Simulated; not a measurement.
We consider 1T (CdI2-type) HfTe2, described by PBE0 (PAW).

Input:

Input:
```yaml
crystal:
  lattice:
    - [4.0036180576, 0.0, 0.0]
    - [-2.0018090288, 3.4672349449, 0.0]
    - [0.0, 0.0, 7.1223884164]
  atoms:
    - { symbol: Hf, position: [0.0, 0.0, 0.0] }
    - { symbol: Te, position: [0.3333333333, 0.6666666667, 0.243904207] }
    - { symbol: Te, position: [0.6666666667, 0.3333333333, 0.756095793] }
basis:
  ecutwfc: 460
  ecutrho_ratio: 4
  xc_grid: 2
kpoints:
  mp_grid: { grid: [9, 9, 4] }
hamiltonian:
  xc: pbe0
  dispersion: none
  pseudopotentials: { kind: paw }
scf:
  occupations: { method: fermi_dirac, width: 0.05 }
  convergence: { dr2_threshold: 0.0000000003 }
output:
  forces: true
  stress: true
  eigenvalues: true
```

Excerpt of the program's output:

```
WARN output.stress: scf.exx.energy_threshold = 1e-6 eV is looser than the 3e-8 eV advised for a stress under a hybrid functional (1e-8 eV for each atom of the …
Crystal: 3 atoms, lattice volume = 98.869 Å³
Basis set: ecut = 460 eV, 2203 PW (Γ), exchange–correlation on 60×60×100 points (8 copies of the dense FFT grid, shifted against one another)
Bands: 35, of which v1, the nominal top of the filled ones, is band 29 counted from 1 (28 counted from 0)
Symmetry: 12 space group operations
Space group: P-3m1 (ITA 164), of the structure as read, at distance tolerance 4.6e-5 Å
k-points: 43 of 324
Functional: x = pbe(κ = 0.804, μ = 0.2195149727645171), c = pbe(β = 0.06672455060314922), warm-up for x = 0.75 pbe(κ = 0.804, μ = 0.2195149727645171) + 0.25 exact, c = pbe(β = 0.06672455060314922)
SCF iter   1: F=—  HF=-29683.755017 eV  |F-HF|=—  |Δ(HF+E_count)|=         —  Δρ=1.39e-3  dr2=1.80e-3
SCF iter   2: F=—  HF=-29683.756433 eV  |F-HF|=—  |Δ(HF+E_count)|=   1.42e-3  Δρ=7.29e-4  dr2=4.55e-4
  ...
SCF 1 converged in 11 iterations: F = -29683.756794 eV  dr2 = 2.14e-10
Crystal: 3 atoms, lattice volume = 98.869 Å³
Initial density: handed on by an earlier stage of this run
Functional: x = 0.75 pbe(κ = 0.804, μ = 0.2195149727645171) + 0.25 exact, c = pbe(β = 0.06672455060314922)
SCF 2 converged in 13 iterations: F = -29689.216892 eV  dr2 = 2.26e-10
Crystal: 3 atoms, lattice volume = 98.869 Å³
Crystal: 3 atoms, lattice volume = 98.869 Å³
Crystal: 3 atoms, lattice volume = 98.869 Å³
SCF iter   4: F=—  HF=-29689.256940 eV  |F-HF|=—  |Δ(HF+E_count)|=  3.64e-12  Δρ=6.60e-7  dr2=3.04e-10
SCF iter   5: F=-29689.256940 eV  HF=-29689.256940 eV  |F-HF|=7.28e-12  |Δ(HF+E_count)|=  7.28e-11  Δρ=1.71e-7  dr2=1.43e-11
SCF 5 converged in 5 iterations: F = -29689.256940 eV  dr2 = 1.43e-11
Free energy (F): -29689.256940 eV
Internal energy: -29689.256918 eV  (E = F + TS)
E sigma→0 (E₀):  -29689.256929 eV
Fermi energy:    9.963702 eV
--- Stress (GPa, compression-positive) ---
        0.016056       0.000000       0.000000
        0.000000       0.016056       0.000000
        0.000000       0.000000       0.036337
  P = ⅓ Tr σ = 0.0228 GPa (0.228 kbar)
```

The PAW data were made under PBE.

Note: the cell comes from a level without a dispersion term, which matters for the spacing of layers, chains or molecules. Note: the relaxation could not lower the start's symmetry, so the cell can be a saddle point above a distorted one. Note: the cell has widely spaced layers and the level no dispersion term, so their spacing and the moduli can rest on weak binding.
